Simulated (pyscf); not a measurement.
One elimination on the singlet surface with elements of a group swapped. ωB97M-D3(BJ)/def2-TZVP, kcal/mol, from the reactant's lowest minimum found. Optimised with ωB97X-D3(BJ)/def2-SVP in PySCF.

| step | barrier | reaction energy | imaginary mode (i cm⁻¹) |
|---|---|---|---|
| H₂N–Ti(OH)(Cl)–Cl -> O=Ti(Cl)–Cl + NH₃ | 30.6 | +37.8 | 1638 |
| H₂N–Ti(OH)(F)–F -> O=Ti(F)–F + NH₃ | 30.8 | +41.5 | 1646 |
| H₂N–Zr(OH)(F)–F -> O=Zr(F)–F + NH₃ | … | … | 1663 |

Task: Complete the blanks.

Result: 
- H₂N–Zr(OH)(F)–F -> O=Zr(F)–F + NH₃, barrier: 38.3
- H₂N–Zr(OH)(F)–F -> O=Zr(F)–F + NH₃, reaction energy: +56.8

Row 1: On the reactant side the descent ends in a point that may be a rotor saddle (no frequency run), 2.0 kcal/mol over the lowest minimum found and 28.5 kcal/mol under the saddle at ωB97X-D3(BJ)/def2-TZVP. On the product side the descent ends in an adduct with a N–Ti contact, 46.5 kcal/mol under the separated species and 37.5 kcal/mol under the saddle at ωB97X-D3(BJ)/def2-TZVP. Row 2: On the product side the descent ends in an adduct with a N–Ti contact, 44.7 kcal/mol under the separated species and 32.2 kcal/mol under the saddle at ωB97X-D3(BJ)/def2-TZVP. Row 3: On the product side the descent ends in an adduct with a N–Zr contact, 43.8 kcal/mol under the separated species and 22.4 kcal/mol under the saddle at ωB97X-D3(BJ)/def2-TZVP. Each row is the saddle that its search found. Elements past Kr carry the def2 core potentials, without spin-orbit coupling.
